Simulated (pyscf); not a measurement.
Single points on ωB97X-D3(BJ)/def2-SVP structures (PySCF, gas phase).

Q: PBE/def2-TZVP puts the barrier of HO–SiH₂–F + hydrogen (H₂) → silanol (HO–SiH₃) + hydrogen fluoride (HF) (four-centre exchange; singlet surface; F–Si, H–H broken, H–Si, F–H formed) at 211.5 kJ/mol and the reaction energy at +135.1 kJ/mol, from the separated reactants. What do PBE0-D3(BJ)/def2-TZVP, M06-2X/def2-TZVP, ωB97M-D3(BJ)/def2-TZVP give on the same structures?

A: PBE0-D3(BJ): ΔE‡ = 226.0 kJ/mol, ΔE = +132.1 kJ/mol; M06-2X: ΔE‡ = 256.3 kJ/mol, ΔE = +149.1 kJ/mol; ωB97M-D3(BJ): ΔE‡ = 240.5 kJ/mol, ΔE = +139.8 kJ/mol. PBE's barrier lies under all of them, by 14.5 to 44.8 kJ/mol. Its reaction energy lies among theirs. Low barriers are usual for a GGA, whose delocalisation error favours stretched bonds. On the product side the descent ends in a complex, 16.8 kJ/mol under the separated species and 120.2 kJ/mol under the saddle at ωB97X-D3(BJ)/def2-TZVP. The same reactants have a lower exit, to F–SiH₃ + H₂O (barrier +214.1 kJ/mol at ωB97M-D3(BJ)/def2-TZVP, against +240.5 kJ/mol here). One saddle was located; it need not be the lowest between these sides.
